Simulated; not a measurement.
**Structure relaxation of ScPRu**

Level of theory: DFT PBE, scalar-relativistic, plane waves, PAW. Cutoff 420 eV, Γ-centred k mesh, Gaussian smearing, no spin polarisation in the final step.

This is the end of a relaxation of cell and atoms.

```
CELL_PARAMETERS angstrom
4.43502 0.00000 0.00000
-2.21751 3.84084 0.00000
0.00000 0.00000 5.53159
ATOMIC_POSITIONS crystal
Sc 0.33333 0.66667 0.75000
Sc 0.66667 0.33333 0.25000
P 0.00000 0.00000 0.00000
P 0.00000 0.00000 0.50000
Ru 0.33333 0.66667 0.25000
Ru 0.66667 0.33333 0.75000
```

Energies over the elements count from the elements' standard structures at the same level, with no empirical corrections.

**Question.** What space group does it have?

**Answer.** P6_3/mmc (No. 194). Conventional cell: a = 4.435 Å, c = 5.532 Å. Sc is coordinated by 3 Ru at 2.56 Å, 2 Ru at 2.77 Å and 6 P at 2.91 Å; P has 2 P at 2.77 Å, 6 Ru at 2.91 Å and 6 Sc at 2.91 Å; around Ru lie 3 Sc at 2.56 Å, 2 Sc at 2.77 Å and 6 P at 2.91 Å.

**Question.** How far does it lie from the elements in energy?

**Answer.** -0.13 eV/atom.

**Question.** Is it a metal?

**Answer.** Yes, bands cross the Fermi level on the 12×12×8 mesh.

The final run used a 12×12×8 mesh on its 6-atom cell and 0.10 eV smearing. The k mesh leaves about 4 meV/atom of noise in metals. The cell came from a trial start, so ScPRu may not exist in this structure.

Cost: 4 runs of about 2.8 core-minutes in all, on Arm Neoverse V2 (shared hosts).